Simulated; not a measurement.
Total energies of `F[C@H]1[C@H](F)[C@H]1F`.

```xyz
9

F    -1.352    0.145    1.397
C    -0.171    0.352    0.774
C     0.433   -0.749   -0.057
F    -0.214   -1.930   -0.170
C    -0.182    0.437   -0.711
F     0.600    1.346   -1.346
H     0.515    0.975    1.338
H     1.513   -0.846   -0.037
H    -1.143    0.270   -1.188
```

Total charge 0; spin multiplicity 1. The structure was optimised at the PBE0-D4/def2-TZVP level. Basis def2-TZVPP.

RPA on PBE orbitals: Hartree–Fock energy of these orbitals -413.70247 Eh, correlation -1.87335 Eh (frozen core).

| functional | energy without D4 (Eh) | D4 term (kJ/mol) |
| --- | --- | --- |
| LDA (SPW92) | -412.80320 | – |
| B97M-V | -415.65624 | – |

(1) Give the same for PBE, revPBE, BLYP, r2SCAN, PBE0, B3LYP, r2SCANh, r2SCAN0, HSE06 (plane-wave form), BHLYP, CAM-B3LYP, LC-ωPBE, ωB97X-V, ωB97M-V, B2PLYP, PBE-QIDH. (Best estimate.)

B3LYP takes the VWN-RPA correlation (the form of Gaussian; ORCA's B3LYP/G). HSE06 is the plane-wave form, built on full-range PBE exchange. The double hybrids freeze the cores in their second-order part.

## Answers

(1) Computed: 
```json
{"functional": "PBE", "energy without D4 (Eh)": "-415.33346", "D4 term (kJ/mol)": "-13.8"}
{"functional": "revPBE", "energy without D4 (Eh)": "-415.62747", "D4 term (kJ/mol)": "-50.6"}
{"functional": "BLYP", "energy without D4 (Eh)": "-415.68871", "D4 term (kJ/mol)": "-31.6"}
{"functional": "r2SCAN", "energy without D4 (Eh)": "-415.57058", "D4 term (kJ/mol)": "-3.4"}
{"functional": "PBE0", "energy without D4 (Eh)": "-415.34187", "D4 term (kJ/mol)": "-11.4"}
{"functional": "B3LYP", "energy without D4 (Eh)": "-415.76244", "D4 term (kJ/mol)": "-22.0"}
{"functional": "r2SCANh", "energy without D4 (Eh)": "-415.54889", "D4 term (kJ/mol)": "-3.5"}
{"functional": "r2SCAN0", "energy without D4 (Eh)": "-415.51783", "D4 term (kJ/mol)": "-3.8"}
{"functional": "HSE06 (plane-wave form)", "energy without D4 (Eh)": "-415.32346", "D4 term (kJ/mol)": "-10.4"}
{"functional": "BHLYP", "energy without D4 (Eh)": "-415.57868", "D4 term (kJ/mol)": "-14.7"}
{"functional": "CAM-B3LYP", "energy without D4 (Eh)": "-415.63484", "D4 term (kJ/mol)": "-11.2"}
{"functional": "LC-ωPBE", "energy without D4 (Eh)": "-415.52941", "D4 term (kJ/mol)": "–"}
{"functional": "ωB97X-V", "energy without D4 (Eh)": "-415.63216", "D4 term (kJ/mol)": "–"}
{"functional": "ωB97M-V", "energy without D4 (Eh)": "-415.64499", "D4 term (kJ/mol)": "–"}
{"functional": "B2PLYP", "energy without D4 (Eh)": "-415.49765", "D4 term (kJ/mol)": "–"}
{"functional": "PBE-QIDH", "energy without D4 (Eh)": "-415.28371", "D4 term (kJ/mol)": "–"}
```

LC-ωPBE has ω = 0.4 bohr⁻¹.

Wall times of runs on this molecule (9 atoms): LC-wPBE/def2-TZVPP single point, 1.9 s; PBE0-D4/def2-TZVPP single point, 2.1 s; wB97X-V/def2-TZVPP single point, 6 s; wB97M-V/def2-TZVPP single point, 7.5 s; PBE0-D4/def2-TZVP relaxation, 18 s; PBE0-D4/def2-TZVP vibrational analysis, 1.7 min. They ran on 4 threads of Arm Neoverse V1. The hosts were shared, and the program was a development build.
